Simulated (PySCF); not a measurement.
Molecule: N-Methylpropionamide (CCC(=O)NC, C4H9NO).

Bonds (- single, = double, # triple, : aromatic): C1-C2 1.515 Å, C2-C3 1.521 Å, C3=O4 1.216 Å, C3-N5 1.360 Å, N5-C6 1.440 Å. C1 carries H7, H8, H9; C2 carries H10, H11; N5 carries H12; C6 carries H13, H14, H15.

Spin–spin couplings on one PBE0-D3(BJ)/def2-SVP geometry, PySCF, gas phase, non-relativistic, equivalent pairs averaged (spin–dipole term only in couplings to heteroatoms); isotopes $^{13}$C, $^{1}$H, $^{15}$N; functional B3LYP.

Q: How do the couplings (Hz) change with the basis set? Times are CPU seconds on shared hosts with different chips, so compare them loosely. Far from the basis limit: 6-31G*, pcJ-0, 6-31G-J, def2-TZVP, cc-pVTZ.

A: 
```tsv
basis set	functions	$^{1}J$(C6,H13)	$^{1}J$(C1,H7)	$^{1}J$(C2,H10)	$^{1}J$(N5,H12)	$^{1}J$(C2,C3)	$^{1}J$(C1,C2)	$^{1}J$(C3,N5)	core-s
6-31G*	102	150.0	143.8	143.2	-88.5	64.9	53.5	-21.5	12
pcJ-0	105	122.6	115.6	110.7	-80.4	40.3	31.7	-9.1	17
6-31G-J	108	147.9	138.9	132.9	-99.1	51.0	41.0	-15.6	19
def2-TZVP	240	135.8	127.1	121.2	-89.5	51.0	39.0	-15.6	49
pcJ-1	252	143.5	134.9	128.2	-95.4	52.0	40.6	-16.3	38
cc-pVTZ	306	127.6	119.9	112.6	-83.7	44.1	29.6	-16.5	68
```

The Fermi-contact term samples the wavefunction at the nucleus, which is why sets with added tight s functions (names with J) are made for couplings.

Hardware for the timed runs behind this: one thread of Intel Xeon Platinum 8488C (where recorded). Some machines were shared with other jobs.
